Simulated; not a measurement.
System: CHO, charge 0, multiplicity 2. SMILES: [C-]=[OH+]
Coordinates optimised at B3LYP-D3(BJ)/def2-TZVP:
```xyz
3

C     -0.0947    -0.0290    -0.7845
O     -0.0341    -0.0108     0.4813
H      0.8408     0.2606     0.8568
```
Charge 0, spin multiplicity 2.

Wanted: enthalpy of formation at 298 K, in kcal/mol. Conventions: no dispersion term unless named; six Cartesian d functions in 6-31G* and its kin unless marked 5d; valence correlation only; open shells spin-unrestricted; non-relativistic; spin-orbit terms left out. CBS marks a two-point X^-3 extrapolation of the correlation energy; Hartree-Fock from the larger set. Ab initio and DFT rows: single points at B3LYP-D3(BJ) geometries, with unscaled harmonic terms from B3LYP/6-31G* at its own minima, enthalpies of formation by atomisation with measured atoms.

```json
[
 {"species": "[C-]=[OH+] (CHO)", "coefficient": "+1", "E at HF/6-31G*, Eh": "-113.19116", "E at PBE/def2-TZVPD, Eh": "-113.70581", "H(298 K) - E, kcal/mol": "10.49"},
 {"species": "C atom", "coefficient": "-1", "E at HF/6-31G*, Eh": "-37.68086", "E at PBE/def2-TZVPD, Eh": "-37.79605", "H(298 K) - E, kcal/mol": "-"},
 {"species": "H atom", "coefficient": "-1", "E at HF/6-31G*, Eh": "-0.49823", "E at PBE/def2-TZVPD, Eh": "-0.49962", "H(298 K) - E, kcal/mol": "-"},
 {"species": "O atom", "coefficient": "-1", "E at HF/6-31G*, Eh": "-74.78393", "E at PBE/def2-TZVPD, Eh": "-75.01069", "H(298 K) - E, kcal/mol": "-"}
]
```

The atoms take no thermal term, since their enthalpies of formation at 0 K are used: the result is the sum of coefficient times E, plus the molecule's thermal term, plus number times (enthalpy of formation minus H(298) - H(0)) over the atoms. Measured values of the atoms (G2/97 table in ASE), kcal/mol:

| atom | number | enthalpy of formation of the gas at 0 K | H(298) - H(0) of the element's standard state |
|---|---|---|---|
| C | 1 | 169.98 | 0.25 |
| H | 1 | 51.63 | 1.01 |
| O | 1 | 58.99 | 1.04 |

Coupled cluster is a level with limits of its own, used here on species with T1 under 0.025 (0.045 for open shells) and stable references: CCSD(T)/CBS(aug-cc-pVTZ,aug-cc-pVQZ). Value to compare with, CCSD(T)/CBS(aug-cc-pVTZ,aug-cc-pVQZ): 52.1 kcal/mol. 1 Eh = 627.5095 kcal/mol.

Task: Compute it at each level from the table, and compare with CCSD(T)/CBS(aug-cc-pVTZ,aug-cc-pVQZ).

Result: 
- HF/6-31G*: the sum of coefficient times E is -0.22814 Eh, or -143.16 kcal/mol; the thermal terms add 10.49; the atoms' measured terms add 278.30. Result: 145.6 kcal/mol. Its difference against CCSD(T)/CBS(aug-cc-pVTZ,aug-cc-pVQZ) is 93.5 kcal/mol.
- PBE/def2-TZVPD: the sum of coefficient times E is -0.39945 Eh, or -250.66 kcal/mol; the thermal terms add 10.49; the atoms' measured terms add 278.30. Result: 38.1 kcal/mol. Its difference against CCSD(T)/CBS(aug-cc-pVTZ,aug-cc-pVQZ) is -14.0 kcal/mol.
